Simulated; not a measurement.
Molecule: CH7Cl2NSi2, net charge 0, singlet state. 
Geometry from a B3LYP-D3(BJ)/def2-TZVP optimisation:
```xyz
13

C      1.8117    -0.8005    -0.7272
Si     0.4273     0.0229     0.1800
Cl     0.2571     1.9520    -0.5571
Cl     0.8684     0.1638     2.1913
N     -1.0574    -0.8126     0.0659
Si    -1.9178    -1.2711    -1.3719
H      1.9780    -1.8015    -0.3267
H      2.7302    -0.2219    -0.6270
H      1.5727    -0.8830    -1.7888
H     -1.5695    -0.8756     0.9359
H     -0.9711    -1.1244    -2.4982
H     -2.3719    -2.6777    -1.2755
H     -3.1045    -0.4179    -1.6136
```


Quantity: enthalpy of formation at 298 K (from the atomisation energy, B3LYP-D3(BJ)/def2-TZVP harmonic zero-point and thermal terms from the program, and the atoms' enthalpies of formation in the G2/97 table, which holds older values for B and Si; no spin-orbit terms, and no core term in the frozen-core levels), in eV. Correlated levels leave the core frozen unless marked. Open shells are spin-unrestricted. No spin-orbit coupling. Non-relativistic. The coupled-cluster limit lacks core correlation, which all-electron functionals hold. CBS marks a two-point X^-3 extrapolation of the correlation energy; Hartree-Fock from the larger set.

| level | program | enthalpy of formation at 298 K (eV) |
|---|---|---|
| HF/6-31G* | unnamed code | 7.64 |
| HF/cc-pV(T+d)Z | unnamed code | 6.64 |

### Question
Estimate the value at CCSD(T)/CBS(cc-pV(T+d)Z,cc-pV(Q+d)Z) as computed with an electronic-structure code.

### Answer
-5.60 eV, so HF/cc-pV(T+d)Z differs from it by 12.24 eV.
